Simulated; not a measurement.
Band gap of A-type hexagonal La₂O₃ at several levels of theory

No measured value is used here.

| level (code) | value (eV) | cell (Å³/atom) |
|---|---|---|
| LDA+SOC | … | 16.43 |
| BLYP | 3.91 | 16.43 |
| PBE-D4 | 3.85 | 16.24 |
| rVV10 | 3.73 | 16.82 |
| r²SCAN+SOC | 4.21 (indirect) | 16.43 |
| dielectric-dependent PBE hybrid | 5.65 | 16.43 |
| r²SCAN0 | … | 16.43 |

Task: Fill in the missing entries.

Result: 
- LDA+SOC, value (eV): 3.69 (indirect)
- r²SCAN0, value (eV): 6.24

Computed values are for a static lattice. Levels without +SOC have no spin–orbit coupling; where heavier elements are present it shifts gaps, mostly down, and can invert bands.  The dielectric-dependent PBE hybrid took an exact-exchange fraction of 0.209 (1/ε∞ as computed). PBE-D4, rVV10: the gap is read on the k mesh or supercell of the run alone and can be too large. Values are at the measured cell (atoms relaxed with PBEsol); PBE-D4 at the level's own relaxed cell; rVV10 at the level's own equilibrium cell; r²SCAN+SOC at the level's own equilibrium cell. Cutoffs and k meshes differ between the levels. The program's density-functional and Hartree–Fock values are scalar-relativistic unless marked +SOC, with PAW data made under PBE.
